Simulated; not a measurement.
Input for the program: R-CCSD(T)/cc-pV(T+d)Z on C2H6S (SMILES CCS), a point of a torsion scan. Files ending in .json are basis or fitting sets from the Basis Set Exchange.

Input:
```yaml
crystal:
  periodic: [false, false, false]
  atoms:
    - {symbol: C, position_ang: [-0.79417403, 0.49864909, 0.12787428]}
    - {symbol: C, position_ang: [0.10809237, -0.69991631, -0.07781354]}
    - {symbol: S, position_ang: [1.80793980, -0.41800888, 0.55818701]}
    - {symbol: H, position_ang: [-1.77364855, 0.29621915, -0.30177742]}
    - {symbol: H, position_ang: [-0.38008378, 1.38011174, -0.35783968]}
    - {symbol: H, position_ang: [-0.92094140, 0.70921792, 1.18846327]}
    - {symbol: H, position_ang: [-0.28508564, -1.57925493, 0.43430805]}
    - {symbol: H, position_ang: [0.22816860, -0.93049326, -1.13580509]}
    - {symbol: H, position_ang: [1.49534608, 0.58285084, 1.37593623]}
basis:
  gaussian:
    orbitals: cc-pV_T+d_Z.json
magnetization: {spin_polarized: false}
correlation: {method: ccsd_t, electrons: outside_noble_gas}
scf: {lower_state_search: off}
```

Problem. Give the final energy of this run.

Solution. -477.4110 hartree (reference determinant -476.8052, T1 diagnostic 0.009).

Problem. How many basis functions does it have, and what does it roughly cost on one machine?

Solution. 183 functions; roughly 30 core-seconds.
